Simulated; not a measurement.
Program: an electronic-structure code.

The input (input.yaml):

```yaml
crystal:
  periodic: [false, false, false]
  atoms:
    - { symbol: Al, position_ang: [0.463819, 0.046002, -0.089909] }
    - { symbol: "N", position_ang: [0.774187, -0.027441, 1.657423] }
    - { symbol: H, position_ang: [0.073459, -0.09476, 2.38743] }
    - { symbol: H, position_ang: [1.698737, -0.007301, 2.074217] }
    - { symbol: H, position_ang: [1.751271, 0.150999, -1.018336] }
    - { symbol: C, position_ang: [-1.375985, -0.007522, -0.755959] }
    - { symbol: H, position_ang: [-1.884302, -0.942065, -0.463401] }
    - { symbol: H, position_ang: [-1.98003, 0.819862, -0.34647] }
    - { symbol: H, position_ang: [0.613819, 0.146002, -0.089909] }
basis:
  gaussian: { orbitals: def2-SVP }
hamiltonian:
  xc: pbe0
  dispersion: d4
neb:
  order_check: false
  images: 7
  f_tol: 0.05
  max_iterations: 8
  final_atoms:
    - { symbol: Al, position_ang: [0.55603577, 0.39441213, -1.15116855] }
    - { symbol: "N", position_ang: [1.0070847, 0.0743826, 1.01861824] }
    - { symbol: H, position_ang: [0.43820921, 0.69470852, 1.59980085] }
    - { symbol: H, position_ang: [0.76709568, -0.88010256, 1.29709107] }
    - { symbol: H, position_ang: [1.98339234, 0.22980177, 1.26766827] }
    - { symbol: C, position_ang: [-1.36174741, -0.06111498, -0.68382246] }
    - { symbol: H, position_ang: [-1.47135899, -1.06328713, -0.22208607] }
    - { symbol: H, position_ang: [-1.79784437, 0.66403125, 0.03354629] }
    - { symbol: H, position_ang: [-2.02146391, -0.0528326, -1.56894863] }
  initial_path: idpp
```

Run as:

```bash
$ dft run input.yaml --threads 1 --pin off --max-ram 2048MiB --backend cpu --events-out ev --progress --plain --runs-dir out
```

Is this a sound run?

The last atom was typed 0.18 Å from the first. The program accepted the input, but its numbers aren't properties of this system. The calculation hadn't finished when its time ran out.

```
WARN: NEB end point (image 0): max|allowed force component| = 3.465e3 eV/Å (the criterion of neb.relax_end_points is 1.000e-2). That is over neb.f_tol: it is no minimum, so the barrier can be far off. Relax it first
NEB end point (image 8): max|allowed force component| = 1.795e-2 eV/Å (the criterion of neb.relax_end_points is 1.000e-2)
NEB iter   1: max|band force component| = 2.314e2 eV/Å  barrier→ = 0.0000 eV  barrier← = 425.8234 eV  Δτ_max = 0.2000 Å  (299 SCF iters)
NEB iter   2: max|band force component| = 6.527e1 eV/Å  barrier→ = 0.0000 eV  barrier← = 425.8234 eV  Δτ_max = 0.2000 Å  (232 SCF iters)
NEB iter   3: max|band force component| = 4.190e1 eV/Å  barrier→ = 0.0000 eV  barrier← = 425.8234 eV  Δτ_max = 0.2000 Å  (212 SCF iters)
NEB iter   4: max|band force component| = 1.818e1 eV/Å  barrier→ = 0.0000 eV  barrier← = 425.8234 eV  Δτ_max = 0.1969 Å  (205 SCF iters)
NEB iter   5: max|band force component| = 8.793e0 eV/Å  barrier→ = 0.0000 eV  barrier← = 425.8234 eV  Δτ_max = 0.2000 Å  (198 SCF iters)
Error: SIGTERM received: run cancelled behind 363 evaluations of the mean field
```

Run time: the PBE0-D4/def2-SVP path search behind this (9 atoms in its input) was stopped at its time limit after 90 s of wall time on one thread of Arm Neoverse V2, with a peak memory of 0.14 GiB. The host was shared, and the program was a development build.
